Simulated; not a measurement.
**Relaxing ScPt3**

Theory: DFT PBE, scalar-relativistic, plane waves, PAW. Cutoff 420 eV, Γ-centred k mesh, Gaussian smearing, no spin polarisation in the final step.

The start puts ScPt3 on the Ni3Sn (D0_19) structure type (P6_3/mmc, No. 194), with Sc in place of Sn, Pt in place of Ni, at a guessed volume.

```
CELL_PARAMETERS angstrom
5.63903 0.00000 0.00000
-2.81951 4.88354 0.00000
0.00000 0.00000 4.52619
ATOMIC_POSITIONS crystal
Sc 0.33333 0.66667 0.25000
Sc 0.66667 0.33333 0.75000
Pt 0.83300 0.66600 0.25000
Pt 0.16700 0.83300 0.75000
Pt 0.33400 0.16700 0.25000
Pt 0.16700 0.33400 0.75000
Pt 0.83300 0.16700 0.25000
Pt 0.66600 0.83300 0.75000
```

Cell and atoms relax at zero pressure; the relaxation can't lower the symmetry of the start. After a coarse first stage the cell is made exact in the group found at 0.06 Å.

The zero of energy is the elements' standard structures at the same level; no fitted shifts are applied.

(1) What does it relax into?

(2) What are its volume, energy, density and gap?

Results:

(1) It keeps P6_3/mmc (No. 194). The result has the Ni3Sn (D0_19) structure. Conventional cell: a = 5.693 Å, c = 4.631 Å. Sc is coordinated by 12 Pt at 2.85 Å; around Pt lie 8 Pt at 2.81–2.88 Å and 4 Sc at 2.85 Å.

```xyz
8
Lattice="5.6926 0.0000 0.0000 -2.8463 4.9300 0.0000 0.0000 0.0000 4.6310" Properties=species:S:1:pos:R:3 pbc="T T T"
Sc    0.0000    3.2866    1.1578
Sc    2.8463    1.6433    3.4733
Pt    2.8463    3.3072    1.1578
Pt   -1.4410    4.1186    3.4733
Pt    1.4054    0.8114    1.1578
Pt    0.0000    1.6228    3.4733
Pt    4.2873    0.8114    1.1578
Pt    1.4410    4.1186    3.4733
```

(2) The volume per atom is 16.25 Å³. The density is 16.10 g/cm³ and the energy over the elements is -0.97 eV/atom. The gap on the 12×12×8 mesh is 0 eV (a metal).

The final run used a 12×12×8 mesh on its 8-atom cell and 0.10 eV smearing. The k mesh leaves about 4 meV/atom of noise in metals. Spin–orbit coupling is left out. Symmetry constrained the relaxation, so the result can be a saddle point.

Cost: 3 runs of about 4.5 core-minutes in all, on Intel Xeon Platinum 8488C (Sapphire Rapids) (shared hosts).